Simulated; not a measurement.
Reactions of C4H10O, SMILES `CCCCO`.

Gas-phase electronic energies from the program, PBE0-D4/def2-TZVP geometries. CBS: MP2 limit from def2 TZ/QZ plus the TZ coupled-cluster correction, frozen cores. This one scheme is used for every species, atoms too. Open shells (•) are unrestricted, without spin–orbit coupling. Spin–orbit coupling would lower the free atoms: a little for C, O. One conformer a species, not always the lowest.

(1) Order these by ΔE at CCSD(T)/CBS, lowest first. (Best estimate.)
A. `CCCCO` → `CCCOC`
B. `CCCCO` + H₂S → `CCCCS` + H₂O
C. `CCCCO` → `[CH2]` (triplet) + `CCCO`
D. `CCCCO` → 4 C• + 10 H• + O•
E. `CCCCO` + CH₃SH → `OCCCS` + `CC`
F. `CCCCO` + `CCC` → `CCCC(C)C` + CH₃OH

Largest T1 diagnostic: 0.011, for `[CH2]` (triplet).

Answers

(1) B (-0.43 eV), E (-0.02 eV), F (+0.08 eV), A (+0.41 eV), C (+4.51 eV), D (+60.69 eV).

Wall times of runs on species here: PBE0-D4/def2-TZVP vibrational analysis (11 runs), 0.8 s to 4.7 min each. They ran on 2 to 4 threads of various AMD EPYC, Arm Neoverse and Intel Xeon processors (where recorded). Some shared hosts; development build.
